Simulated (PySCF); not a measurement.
Lactonitrile, C3H5NO.
Numbering: `[CH3:1][C@H:2]([OH:3])[C:4]#[N:5]` (hydrogens: H6, H7, H8 on C1; H9 on C2; H10 on O3)

Structure used (PBE0-D3(BJ)/def2-TZVP), in Å, numbered top down from 1:
```
atom  x, y, z in Å
C1    -1.0715   -0.2532   -0.0120
C2     0.3257    0.1655    0.4167
O3     0.6028    1.5174    0.1471
C4     1.3357   -0.7136   -0.1970
N5     2.1067   -1.3904   -0.7156
H6    -1.8012    0.3869    0.4843
H7    -1.2653   -1.2935    0.2547
H8    -1.1866   -0.1521   -1.0936
H9     0.4233    0.0613    1.5010
H10    0.5835    1.6527   -0.8057
```

Level: wB97X-D/pcSseg-2 in PySCF, non-relativistic, on one gas-phase PBE0-D3(BJ)/def2-TZVP geometry that isn't relaxed in the solvent. The solvent is an IEF-PCM continuum (Bondi radii, 1.10 Å for H, scaled by 1.2). Only the electrostatic response of the medium enters.

Gas phase at wB97X-D/pcSseg-2: HOMO -10.95 eV, LUMO 1.64 eV, dipole 3.38 D.

Question: What does the continuum do to the energy, the frontier levels and the dipole at wB97X-D/pcSseg-2 in chloroform?

Answer: 
| solvent | ε | E(solvent) − E(gas) (kcal/mol) | polarisation term (kcal/mol) | distortion of the solute (kcal/mol) | HOMO (eV) | LUMO (eV) | dipole (D) |
| --- | --- | --- | --- | --- | --- | --- | --- |
| chloroform | 4.711 | -6.53 | -7.35 | 0.82 | -10.77 | 1.89 | 4.02 |

The first energy column is the sum of the next two and covers electrostatics alone.

Question: Which radius a makes the point-dipole formula ΔE = −[(ε − 1)/(2ε + 1)]·μ²/a³ give the value in chloroform, with the gas-phase dipole?

Answer: μ = 1.330 au and |ΔE| = 0.01040 Eh give a = 2.08 Å; the farthest nucleus lies 2.62 Å from the centroid of the nuclei, so such a sphere wouldn't even hold the nuclei. The formula assumes a rigid point dipole at the centre of a sphere.

Question: Give the dipole vector in the frame of the coordinates (D, pointing from negative to positive charge), gas and chloroform.

Answer: Gas (-3.18, 1.07, 0.43), solvent (-3.76, 1.32, 0.54). Its length changes by +19 % and its direction by less than 1°.

The run took 47 s of wall time on Arm Neoverse N1, one thread, no GPU, on a shared host, and the process peaked at 1.1 GiB of memory. This is the whole shielding run at wB97X-D/pcSseg-2 in chloroform, SCF included.

The pairwise dispersion term of wB97X-D wasn't added to the energies; at a given geometry it leaves orbitals and properties as they are.
